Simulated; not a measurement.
How the smallest direct gap on the k points sampled of TlInTe2 (I4/mcm, No. 140) moves with the method

No measured value is used here.

Problem. Put these levels in order of the smallest direct gap on the k points sampled that they give for TlInTe2 (I4/mcm, No. 140), smallest first: HSE06, LDA, PBE0.

Solution. LDA (0.50 eV), HSE06 (1.05 eV), PBE0 (1.63 eV)

Computed values are for a static lattice. Spin–orbit coupling is included only where a level's name says +SOC; with heavier elements it mostly lowers gaps and can invert bands.  Values are at the measured cell. Cutoffs and k meshes differ between the levels. The program's density-functional and Hartree–Fock values are scalar-relativistic unless marked +SOC, with PAW data made under PBE.
